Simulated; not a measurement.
Which method gave which barrier?

Saddle point of CH4FNO2, closed shell (CH₃NO₂ ([NH2][C]([O])[OH]) + HF → CH₃NO₂ ([NH2][C]([O])[OH]) + HF; bonds formed: H1–F7, O5–H6; bonds broken: H1–O2, H6–F7), PBE0-D4/def2-TZVP structure:

H1  (-0.174, 0.392, -1.597)
O2  (-0.288, -0.544, -1.001)
C3  (-0.008, -0.171, 0.188)
N4  (-0.049, -1.068, 1.170)
O5  (0.311, 1.034, 0.464)
H6  (0.264, 1.545, -0.526)
F7  (0.075, 1.616, -1.771)
H8  (0.169, -0.786, 2.107)
H9  (-0.298, -2.017, 0.964)
(Å)

Basis: def2-TZVPP, with def2-QZVPP for the basis limit; cores frozen in the correlated methods. Extrapolation: Hartree–Fock as exp(−7.88 √X), correlation as X^−2.97. Four methods, as single points on the PBE0-D4 structures, gave these electronic barriers from the start structure: 3.82, 5.69, 7.99, 14.89 kcal/mol.

Problem. The methods were, in alphabetical order, CCSD(T), HF, PBE-D4, PBE0-D4. Which gave which? (Judge from chemistry; the calculation decides.)

Solution. By the calculation: PBE-D4 3.82; PBE0-D4 5.69; CCSD(T) 7.99; HF 14.89 kcal/mol. For comparison, CCSD(T) at an estimated basis limit (MP2 extrapolated from triple and quadruple zeta, plus CCSD(T) − MP2 in triple zeta) gives 8.24 kcal/mol.

The T1 diagnostic stays at or below 0.015.

Labels in which every atom is bracketed show which atoms are joined, not bond orders.

For scale, one of the runs: CCSD(T)/def2-TZVPP, 211 basis functions, launched by `dft run in.yaml --threads 4 --pin off --events-out ev --progress --plain --max-ram 9574MiB`. Time: 110 s of wall clock on 4 CPU threads of an Arm Neoverse V1; the host was shared. Peak host memory: 3.4 GiB.
